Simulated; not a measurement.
in.yaml

```yaml
crystal:
  periodic: [false, false, false]
  atoms:
    - {symbol: B, position_ang: [0.000000, 0.000000, -0.025236]}
    - {symbol: O, position_ang: [0.000000, 0.000000, -1.122236]}
    - {symbol: H, position_ang: [0.000000, 0.000000, 1.147471]}
basis:
  gaussian: {orbitals: 6-31G}
magnetization: {spin_polarized: false}
correlation: {method: CCSDT(Q), electrons: valence}
scf: {lower_state_search: full}
```

```sh
$ dft run in.yaml --threads 1 --pin off --events-out ev --progress --plain --max-ram 2393MiB
```

Task: One thing in this input was set wrong on purpose, beside settings that are merely unusual. What is the gravest fault, and what does the program do?

Result: A method name that the input doesn't accept. How the run ends: refused.
```
Error: YAML parse error: error: line 10 column 23: unknown variant `CCSDT(Q)`, expected one of mp2, rpa, ccsd, ccsd_t, bccd, bccd_t, ccsdt, ccsdt_q, ccsdt_q_b, ccsdtq, fci, sc_nevpt2, fic_nevpt4_sd, fic_mrcisd_q, fic_mrcisd_q_relaxed
  --> <input>:10:23
   |
 8 |   gaussian: {orbitals: 6-31G}
 9 | magnetization: {spin_polarized: false}
10 | correlation: {method: CCSDT(Q), electrons: valence}
   |                       ^ unknown variant `CCSDT(Q)`, expected one of mp2, rpa, ccsd, ccsd_t, bccd, bccd_t, ccsdt, ccsdt_q, ccsdt_q_b, ccsdtq, fci, sc_nevpt2, fic_nevpt4_sd, fic_mrcisd_q, fic_mrcisd_q_relaxed
11 | scf: {lower_state_search: full}
   |
```

Timing: the CCSD(T)/6-31G run behind this (3 atoms in its input) lasted 0.03 s of wall time on one thread of Intel Xeon Platinum 8375C. The host was shared, and the program was a development build.
